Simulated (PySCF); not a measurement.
Homolysis of single bonds, series allyl-X. Isolated molecules, 0 K electronic values unless said otherwise. One relaxed conformer stands for each flexible species; it need not be the lowest. Strings in code marks are SMILES.

Method: PBE0-D4/def2-TZVP (PySCF). 

```json
[
 {"species": "radical fragment (`[CH2]F`)", "highest occupied spin orbital (eV)": "-6.41"},
 {"species": "whole molecule (`C=CCN`)", "highest occupied spin orbital (eV)": "–"},
 {"species": "radical fragment (`[NH2]`)", "highest occupied spin orbital (eV)": "-8.67"},
 {"species": "whole molecule (`C=CCC=O` (C–C–C–C torsion -120°, C–C–C–O torsion 132°))", "highest occupied spin orbital (eV)": "–"},
 {"species": "radical fragment (`[SiH3]`)", "highest occupied spin orbital (eV)": "(withheld)"},
 {"species": "whole molecule (`CSCC=C` (C–C–C–S torsion 113°, C–C–S–C torsion -66°))", "highest occupied spin orbital (eV)": "–"},
 {"species": "radical fragment (`C[S]`)", "highest occupied spin orbital (eV)": "-6.58"},
 {"species": "whole molecule (`BCC=C`)", "highest occupied spin orbital (eV)": "–"}
]
```

Task: Complete the blanks.

Result: 
- radical fragment (`[SiH3]`), highest occupied spin orbital (eV): -6.40
